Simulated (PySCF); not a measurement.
What does the GFN2-xTB structure of 1-chlorocyclopentene, `C1CC(Cl)=CC1` look like in three dimensions?

```xyz
13
C5H7Cl angstrom
Cl     2.3804    1.7611   -0.4843
C      0.9554    0.8437   -0.2041
C     -0.2351    1.3186    0.1246
C     -1.2377    0.2105    0.2490
C     -0.3811   -1.0701    0.2189
C      0.9776   -0.6481   -0.3641
H     -0.4968    2.3512    0.2662
H     -1.9351    0.2466   -0.5924
H     -1.8233    0.2936    1.1651
H     -0.8496   -1.8575   -0.3674
H     -0.2441   -1.4417    1.2341
H      1.0662   -0.9052   -1.4227
H      1.8187   -1.1021    0.1595
```

Orientation and origin are arbitrary. Atoms count from 1 in this order. The 5-membered ring C2–C3–C4–C5–C6 has internal angles of 102.7° to 113.4°; it is puckered, 0.08 Å rms from its mean plane, widest ring torsion 18°. The 5 C–C bonds span 1.323 Å (C2=C3, drawn double) to 1.541 Å (C4–C5, drawn single), a spread of 0.218 Å.

Bonds between heavy atoms (Å): Cl1–C2 1.718, C2=C3 1.323, C3–C4 1.500, C4–C5 1.541, C5–C6 1.538, C2–C6 1.500.

Structure optimised with GFN2-xTB, isolated species.

Whether it is a minimum is left open (no frequencies). The numbers are those of one conformer (C2–C3–C4–C5 11°, C3–C4–C5–C6 -18°, C4–C5–C6–C2 17°, Cl1–C2–C6–C5 170°).

All values are computed, not measured.

The PBE0/pcSseg-1 NMR shielding run behind this (13 atoms in its input) took 12 s on one thread (processor not recorded).
